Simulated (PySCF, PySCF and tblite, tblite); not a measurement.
# C₅H₁₁N: conformers and averaged spectra, part 4 of 4

PySCF and tblite. Atoms count from 0. Earlier steps stand in the parts before.

### Step 24. The ensemble: properties at PBE0/pcSseg-1 in acetone

The job: settings as JSON, then the geometry in Å.

```
{"job": {"study": "conf", "smiles": "C1CCNCC1", "search": {"seed": 7455, "n_embed": 90, "ff_keep": 14, "window": 4.0, "nmax": 5, "temps": [180, 230, 298.15, 330, 400], "t_ref": 298.15, "order": 0.0005, "geom": true}, "level": {"nmr": {"xc": "PBE0", "basis": "pcSseg-1", "solvent": "acetone"}, "sp": {"xc": "PBE0", "basis": "def2-TZVP", "solvent": "acetone"}}, "kind": "conf"}, "charge": 0, "multiplicity": 1}
C     -0.057827     1.334604    -0.350690
C     -1.292232     0.598051     0.160100
C     -1.159972    -0.900052    -0.078343
N      0.054674    -1.389892     0.538504
C      1.246991    -0.777471    -0.008201
C      1.212606     0.725496     0.233953
H     -0.021322     1.257042    -1.453017
H     -0.119460     2.409716    -0.115924
H     -1.401136     0.770308     1.244407
H     -2.205285     0.978995    -0.325582
H     -1.186570    -1.086339    -1.178750
H     -2.022136    -1.431966     0.355220
H      0.108037    -2.401896     0.472772
H      1.355992    -0.956271    -1.104770
H      2.132023    -1.220881     0.475898
H      2.109421     1.198626    -0.197913
H      1.239198     0.903961     1.322427
```

What it wrote:

```text
conformer  sym    E(xTB)   E(DFT)   G(298.15 K)  weight  dipole/D
    1     Cs      0.000    0.260    0.542   0.2861    1.542
    2     Cs      1.283    0.000    0.000   0.7139    1.165

mean shielding (ppm) by class
class atoms           180 K      230 K   298.15 K      330 K      400 K
  0 C  0            157.256     157.27    157.284    157.289    157.297
  1 C  1,5           155.45    155.394    155.342    155.323    155.291
  2 C  2,4          135.654    135.668    135.682    135.686    135.694
  3 N  3            213.103    213.341    213.567    213.646    213.781
  4 H  6,7           29.871     29.861     29.851     29.847     29.841
  5 H  8,9,15        29.932     29.938     29.944     29.946     29.949
  6 H  10,11,13      28.584     28.584     28.583     28.583     28.583
  7 H  12             30.48     30.514     30.545     30.556     30.575
```

It took 42 s on 1 thread of AMD EPYC 9R45, shared host. This counts the runs that the step sums up.

Against the first level, at 298 K (shifts, ppm; largest changes first):

| atoms | PBE0/pcSseg-1 | PBE0/pcSseg-1 in acetone | change |
| --- | --- | --- | --- |
| N3 | 56.8 | 54.9 | -1.9 |
| C1, C5 | 29.1 | 30.1 | +1.0 |
| C0 | 27.7 | 28.1 | +0.5 |
| C2, C4 | 49.3 | 49.7 | +0.4 |
| H12 | 0.30 | 0.70 | +0.40 |
| H6, H7 | 1.35 | 1.39 | +0.04 |
| H8, H9, H15, H16 | 1.33 | 1.30 | -0.03 |
| H10, H11, H13, H14 | 2.64 | 2.66 | +0.02 |

Weights: from PBE0/def2-TZVP energies 1: 16 %, 2: 84 %; from PBE0/def2-TZVP in acetone energies 1: 29 %, 2: 71 % (with a dispersion term where the level has one and the same thermal terms, so they don't follow from the SCF energies alone). Times: 45 s and 42 s.

### Step 25. Shieldings, conformer 1: PBE0/pcSseg-1 in water

The job: settings as JSON, then the geometry in Å.

```
{"job": {"xc": "PBE0", "basis": "pcSseg-1", "solvent": "water", "kind": "nmr", "pop": false}, "charge": 0, "multiplicity": 1}
C      0.286651    -1.313668    -0.097056
C     -1.126178    -0.817897     0.198195
C     -1.335377     0.583342    -0.376975
N     -0.333070     1.546438     0.038091
C      1.018017     1.085910    -0.221386
C      1.325999    -0.294226     0.360490
H      0.464518    -2.293493     0.375379
H      0.392319    -1.470925    -1.186493
H     -1.879877    -1.515459    -0.204672
H     -1.282618    -0.784305     1.292416
H     -2.333191     0.970489    -0.113619
H     -1.309586     0.525036    -1.481609
H     -0.440768     1.743831     1.031528
H      1.730225     1.838274     0.154889
H      1.157715     1.051818    -1.318481
H      1.315723    -0.229185     1.464407
H      2.342501    -0.613949     0.074986
```

What it wrote:

```text
coarse grid: 13312 points
cycle   1  E = -251.4998488009  dE =  5.833e-01  |g| = 3.754e-01  |ddm| = 3.480e+00
cycle   2  E = -251.4942786256  dE =  5.570e-03  |g| = 4.214e-01  |ddm| = 7.461e-01
cycle   3  E = -251.5380072510  dE = -4.373e-02  |g| = 4.381e-02  |ddm| = 3.983e-01
cycle   4  E = -251.5383642067  dE = -3.570e-04  |g| = 9.750e-03  |ddm| = 3.957e-02
cycle   5  E = -251.5383764492  dE = -1.224e-05  |g| = 6.555e-03  |ddm| = 1.359e-02
cycle   6  E = -251.5383855703  dE = -9.121e-06  |g| = 4.630e-04  |ddm| = 5.121e-03
final grid: 126128 points
cycle   7  E = -251.5733968763  dE = -3.396e-05  |g| = 8.658e-03  |ddm| = 2.549e-02
cycle   8  E = -251.5733878739  dE =  9.002e-06  |g| = 1.068e-02  |ddm| = 1.660e-02
cycle   9  E = -251.5734163635  dE = -2.849e-05  |g| = 3.367e-04  |ddm| = 8.986e-03
cycle  10  E = -251.5734163852  dE = -2.173e-08  |g| = 1.057e-04  |ddm| = 3.218e-04
cycle  11  E = -251.5734163869  dE = -1.689e-09  |g| = 5.691e-05  |ddm| = 1.151e-04
cycle  12  E = -251.5734163876  dE = -6.426e-10  |g| = 5.016e-06  |ddm| = 4.636e-05
converged SCF energy = -251.5734163876

GIAO shielding tensors (ppm)
atom      isotropic    diamagn.    paramagn.     s11        s22        s33       span
  0 C      157.515     246.470     -88.955    152.192    158.094    162.258     10.067
  1 C      154.648     247.761     -93.113    142.835    156.273    164.835     21.999
  2 C      135.916     244.205    -108.288    121.059    131.689    155.001     33.942
  3 N      217.264     321.336    -104.072    189.756    201.460    260.577     70.821
  4 C      135.907     244.210    -108.303    121.053    131.666    155.003     33.950
  5 C      154.649     247.759     -93.110    142.838    156.276    164.832     21.994
  6 H       29.558      29.597      -0.039     24.912     27.299     36.463     11.551
  7 H       29.849      30.443      -0.594     26.513     27.934     35.100      8.587
  8 H       29.961      29.668       0.293     25.942     27.435     36.506     10.563
  9 H       30.075      30.679      -0.603     26.721     28.191     35.314      8.593
 10 H       28.377      28.685      -0.308     23.381     27.240     34.511     11.130
 11 H       28.778      29.542      -0.764     24.144     28.063     34.128      9.984
 12 H       30.975      32.920      -1.944     24.018     29.143     39.765     15.747
 13 H       28.378      28.687      -0.309     23.384     27.238     34.511     11.128
 14 H       28.779      29.544      -0.765     24.147     28.061     34.128      9.981
 15 H       30.075      30.678      -0.604     26.720     28.190     35.313      8.592
 16 H       29.960      29.668       0.292     25.940     27.434     36.506     10.566
```

Wall time 9.8 s (1 thread of AMD EPYC 9R45, shared host); peak memory 0.95 GiB.

In short: HOMO -6.22 eV, LUMO 1.62 eV; dipole 1.53 D.

### Step 26. Single-point energy, conformer 1: PBE0/def2-TZVP in water

Changed since step 25:

```diff
@@ -1,2 +1,2 @@
-{"job": {"xc": "PBE0", "basis": "pcSseg-1", "solvent": "water", "kind": "nmr", "pop": false}, "charge": 0, "multiplicity": 1}
+{"job": {"xc": "PBE0", "basis": "def2-TZVP", "solvent": "water", "kind": "sp"}, "charge": 0, "multiplicity": 1}
 C      0.286651    -1.313668    -0.097056
```

What it wrote:

```text
coarse grid: 13312 points
cycle   1  E = -251.6672924317  dE =  5.706e-01  |g| = 3.986e-01  |ddm| = 2.807e+00
cycle   2  E = -251.6555512294  dE =  1.174e-02  |g| = 4.699e-01  |ddm| = 1.182e+00
cycle   3  E = -251.7095348164  dE = -5.398e-02  |g| = 4.929e-02  |ddm| = 6.973e-01
cycle   4  E = -251.7099907611  dE = -4.559e-04  |g| = 1.568e-02  |ddm| = 6.543e-02
cycle   5  E = -251.7100310716  dE = -4.031e-05  |g| = 8.059e-03  |ddm| = 2.070e-02
cycle   6  E = -251.7100448295  dE = -1.376e-05  |g| = 6.872e-04  |ddm| = 7.751e-03
cycle   7  E = -251.7100449234  dE = -9.387e-08  |g| = 3.272e-04  |ddm| = 1.222e-03
final grid: 126128 points
cycle   8  E = -251.6949402910  dE = -8.245e-05  |g| = 8.258e-03  |ddm| = 9.568e-02
cycle   9  E = -251.6949318026  dE =  8.488e-06  |g| = 1.012e-02  |ddm| = 2.026e-02
cycle  10  E = -251.6949570684  dE = -2.527e-05  |g| = 6.064e-04  |ddm| = 1.190e-02
cycle  11  E = -251.6949571400  dE = -7.160e-08  |g| = 1.974e-04  |ddm| = 7.104e-04
cycle  12  E = -251.6949571462  dE = -6.208e-09  |g| = 9.720e-05  |ddm| = 2.765e-04
cycle  13  E = -251.6949571482  dE = -1.934e-09  |g| = 5.055e-06  |ddm| = 1.068e-04
cycle  14  E = -251.6949571482  dE = -6.423e-12  |g| = 2.187e-06  |ddm| = 1.304e-05
converged SCF energy = -251.6949571482
```

Wall time 11 s (1 thread of AMD EPYC 9R45, shared host); peak memory 0.96 GiB.

In short: HOMO -6.23 eV, LUMO 1.37 eV; dipole 1.58 D.

### Step 27. Shieldings, conformer 2: PBE0/pcSseg-1 in water

The job: settings as JSON, then the geometry in Å.

```
{"job": {"xc": "PBE0", "basis": "pcSseg-1", "solvent": "water", "kind": "nmr", "pop": false}, "charge": 0, "multiplicity": 1}
C     -0.057827     1.334604    -0.350690
C     -1.292232     0.598051     0.160100
C     -1.159972    -0.900052    -0.078343
N      0.054674    -1.389892     0.538504
C      1.246991    -0.777471    -0.008201
C      1.212606     0.725496     0.233953
H     -0.021322     1.257042    -1.453017
H     -0.119460     2.409716    -0.115924
H     -1.401136     0.770308     1.244407
H     -2.205285     0.978995    -0.325582
H     -1.186570    -1.086339    -1.178750
H     -2.022136    -1.431966     0.355220
H      0.108037    -2.401896     0.472772
H      1.355992    -0.956271    -1.104770
H      2.132023    -1.220881     0.475898
H      2.109421     1.198626    -0.197913
H      1.239198     0.903961     1.322427
```

What it wrote:

```text
coarse grid: 13312 points
cycle   1  E = -251.4997671855  dE =  6.030e-01  |g| = 3.788e-01  |ddm| = 3.505e+00
cycle   2  E = -251.4891833336  dE =  1.058e-02  |g| = 4.492e-01  |ddm| = 7.592e-01
cycle   3  E = -251.5385066426  dE = -4.932e-02  |g| = 4.133e-02  |ddm| = 4.195e-01
cycle   4  E = -251.5388032594  dE = -2.966e-04  |g| = 1.332e-02  |ddm| = 3.805e-02
cycle   5  E = -251.5388321917  dE = -2.893e-05  |g| = 6.866e-03  |ddm| = 1.582e-02
cycle   6  E = -251.5388420759  dE = -9.884e-06  |g| = 4.617e-04  |ddm| = 5.457e-03
final grid: 126128 points
cycle   7  E = -251.5737371333  dE = -3.883e-05  |g| = 8.185e-03  |ddm| = 3.013e-02
cycle   8  E = -251.5737283366  dE =  8.797e-06  |g| = 1.027e-02  |ddm| = 1.624e-02
cycle   9  E = -251.5737544950  dE = -2.616e-05  |g| = 4.692e-04  |ddm| = 8.723e-03
cycle  10  E = -251.5737545332  dE = -3.818e-08  |g| = 1.979e-04  |ddm| = 5.063e-04
cycle  11  E = -251.5737545404  dE = -7.223e-09  |g| = 5.383e-05  |ddm| = 1.733e-04
cycle  12  E = -251.5737545410  dE = -5.927e-10  |g| = 5.073e-06  |ddm| = 5.280e-05
converged SCF energy = -251.5737545410

GIAO shielding tensors (ppm)
atom      isotropic    diamagn.    paramagn.     s11        s22        s33       span
  0 C      157.246     246.356     -89.110    151.712    157.706    162.319     10.606
  1 C      155.639     246.046     -90.407    147.797    156.878    162.244     14.447
  2 C      135.652     244.838    -109.186    116.816    135.666    154.473     37.657
  3 N      212.486     319.561    -107.076    194.988    199.041    243.428     48.439
  4 C      135.648     244.847    -109.198    116.820    135.689    154.436     37.616
  5 C      155.627     246.049     -90.422    147.751    156.874    162.258     14.507
  6 H       30.152      30.244      -0.092     26.750     28.064     35.642      8.892
  7 H       29.657      29.214       0.443     25.100     27.301     36.571     11.471
  8 H       29.972      29.811       0.160     26.343     27.856     35.715      9.372
  9 H       29.856      29.119       0.738     25.478     27.403     36.688     11.210
 10 H       28.781      29.753      -0.972     24.179     27.686     34.478     10.299
 11 H       28.381      28.732      -0.351     24.039     26.663     34.441     10.402
 12 H       30.324      31.123      -0.798     21.459     28.275     41.239     19.781
 13 H       28.783      29.756      -0.974     24.184     27.686     34.478     10.294
 14 H       28.381      28.735      -0.354     24.037     26.663     34.441     10.404
 15 H       29.856      29.120       0.736     25.478     27.403     36.688     11.210
 16 H       29.972      29.813       0.159     26.349     27.854     35.713      9.364
```

It took 9.7 s on 1 thread of AMD EPYC 9R45, shared host; peak memory 1 GiB.

This run: HOMO -6.37 eV, LUMO 1.59 eV; dipole 1.22 D.

### Step 28. Single-point energy, conformer 2: PBE0/def2-TZVP in water

Changed since step 27:

```diff
@@ -1,2 +1,2 @@
-{"job": {"xc": "PBE0", "basis": "pcSseg-1", "solvent": "water", "kind": "nmr", "pop": false}, "charge": 0, "multiplicity": 1}
+{"job": {"xc": "PBE0", "basis": "def2-TZVP", "solvent": "water", "kind": "sp"}, "charge": 0, "multiplicity": 1}
 C     -0.057827     1.334604    -0.350690
```

What it wrote:

```text
coarse grid: 13312 points
cycle   1  E = -251.6676332131  dE =  5.903e-01  |g| = 4.030e-01  |ddm| = 2.812e+00
cycle   2  E = -251.6497336355  dE =  1.790e-02  |g| = 5.004e-01  |ddm| = 9.417e-01
cycle   3  E = -251.7105785205  dE = -6.084e-02  |g| = 4.749e-02  |ddm| = 5.629e-01
cycle   4  E = -251.7109654566  dE = -3.869e-04  |g| = 1.966e-02  |ddm| = 5.112e-02
cycle   5  E = -251.7110359729  dE = -7.052e-05  |g| = 7.844e-03  |ddm| = 2.322e-02
cycle   6  E = -251.7110488829  dE = -1.291e-05  |g| = 6.780e-04  |ddm| = 6.367e-03
cycle   7  E = -251.7110489774  dE = -9.456e-08  |g| = 3.182e-04  |ddm| = 9.018e-04
final grid: 126128 points
cycle   8  E = -251.6954210942  dE = -8.703e-05  |g| = 8.076e-03  |ddm| = 9.290e-02
cycle   9  E = -251.6954122154  dE =  8.879e-06  |g| = 1.008e-02  |ddm| = 1.930e-02
cycle  10  E = -251.6954370336  dE = -2.482e-05  |g| = 7.327e-04  |ddm| = 9.417e-03
cycle  11  E = -251.6954371334  dE = -9.985e-08  |g| = 2.711e-04  |ddm| = 9.546e-04
cycle  12  E = -251.6954371466  dE = -1.314e-08  |g| = 9.431e-05  |ddm| = 3.191e-04
cycle  13  E = -251.6954371484  dE = -1.858e-09  |g| = 4.471e-06  |ddm| = 1.164e-04
cycle  14  E = -251.6954371484  dE = -5.627e-12  |g| = 1.915e-06  |ddm| = 1.674e-05
converged SCF energy = -251.6954371484
```

Wall time 11 s (1 thread of AMD EPYC 9R45, shared host); peak memory 0.93 GiB.

Key values: HOMO -6.39 eV, LUMO 1.32 eV; dipole 1.21 D.

### Step 29. Averages: properties at PBE0/pcSseg-1 in water

Changed since step 24:

```diff
@@ -1,2 +1,2 @@
-{"job": {"study": "conf", "smiles": "C1CCNCC1", "search": {"seed": 7455, "n_embed": 90, "ff_keep": 14, "window": 4.0, "nmax": 5, "temps": [180, 230, 298.15, 330, 400], "t_ref": 298.15, "order": 0.0005, "geom": true}, "level": {"nmr": {"xc": "PBE0", "basis": "pcSseg-1", "solvent": "acetone"}, "sp": {"xc": "PBE0", "basis": "def2-TZVP", "solvent": "acetone"}}, "kind": "conf"}, "charge": 0, "multiplicity": 1}
+{"job": {"study": "conf", "smiles": "C1CCNCC1", "search": {"seed": 7455, "n_embed": 90, "ff_keep": 14, "window": 4.0, "nmax": 5, "temps": [180, 230, 298.15, 330, 400], "t_ref": 298.15, "order": 0.0005, "geom": true}, "level": {"nmr": {"xc": "PBE0", "basis": "pcSseg-1", "solvent": "water"}, "sp": {"xc": "PBE0", "basis": "def2-TZVP", "solvent": "water"}}, "kind": "conf"}, "charge": 0, "multiplicity": 1}
 C     -0.057827     1.334604    -0.350690
```

What it wrote:

```text
conformer  sym    E(xTB)   E(DFT)   G(298.15 K)  weight  dipole/D
    1     Cs      0.000    0.234    0.516   0.2951    1.576
    2     Cs      1.283    0.000    0.000   0.7049    1.205

mean shielding (ppm) by class
class atoms           180 K      230 K   298.15 K      330 K      400 K
  0 C  0            157.299    157.312    157.325     157.33    157.337
  1 C  1,5          155.439    155.389    155.343    155.326    155.299
  2 C  2,4          135.702    135.715    135.727    135.731    135.739
  3 N  3            213.428     213.67    213.896    213.974    214.108
  4 H  6,7           29.865     29.855     29.845     29.842     29.836
  5 H  8,9,15        29.934      29.94     29.945     29.946     29.949
  6 H  10,11,13      28.581      28.58      28.58      28.58      28.58
  7 H  12            30.453     30.486     30.516     30.527     30.545
```

Run time: 41 s. Hardware: 1 thread of AMD EPYC 9R45, shared host. This counts the runs that the step sums up.

Against the first level, at 298 K (shifts, ppm; largest changes first):

| atoms | PBE0/pcSseg-1 | PBE0/pcSseg-1 in water | change |
| --- | --- | --- | --- |
| N3 | 56.8 | 54.7 | -2.1 |
| C1, C5 | 29.1 | 30.2 | +1.0 |
| C0 | 27.7 | 28.2 | +0.5 |
| C2, C4 | 49.3 | 49.8 | +0.4 |
| H12 | 0.30 | 0.72 | +0.42 |
| H6, H7 | 1.35 | 1.39 | +0.05 |
| H8, H9, H15, H16 | 1.33 | 1.29 | -0.04 |
| H10, H11, H13, H14 | 2.64 | 2.66 | +0.02 |

Weights: from PBE0/def2-TZVP energies 1: 16 %, 2: 84 %; from PBE0/def2-TZVP in water energies 1: 30 %, 2: 70 % (with a dispersion term where the level has one and the same thermal terms, so they don't follow from the SCF energies alone). Times: 45 s and 41 s.

### Step 30. Outcome

The summary covers parts 1 to 4.

```
                                quantity                                                value
                              conformers  2; the first in weight is no. 2 (Cs), 84 % at 298 K
                 root-mean-square dipole                                               0.84 D
averaged $^{13}$C shifts (PBE0/pcSseg-1)                                 49.3, 29.1, 27.7 ppm
 averaged $^{1}$H shifts (PBE0/pcSseg-1)                           2.64, 1.35, 1.33, 0.30 ppm
```

**Reading.** At 298 K conformer 2 holds 84 % of the ensemble (94 % at 180 K, 78 % at 400 K). xTB puts no. 1 lowest, DFT no. 2. Among conformers over 5 %, H12 differs by 0.63 ppm, while the average moves by 0.10 ppm from 180 to 400 K. Protons on O, N, S or Se exchange and bind to solvent, so their values hold for the lone molecule only. Between PBE0/pcSseg-1 and PBE0/pcSseg-1 in cyclohexane, N3 changes most, by 0.6 ppm; the energies behind both averages, dispersion terms included where typed, rank the same conformer first. Going from PBE0/pcSseg-1 to PBE0/pcSseg-1 in chloroform moves N3 most, by 1.3 ppm; the energies behind both averages, dispersion terms included where typed, rank the same conformer first. Between PBE0/pcSseg-1 and PBE0/pcSseg-1 in acetone, N3 changes most, by 1.9 ppm; the energies behind both averages, dispersion terms included where typed, rank the same conformer first. Between PBE0/pcSseg-1 and PBE0/pcSseg-1 in water, N3 changes most, by 2.1 ppm; the energies behind both averages, dispersion terms included where typed, rank the same conformer first.
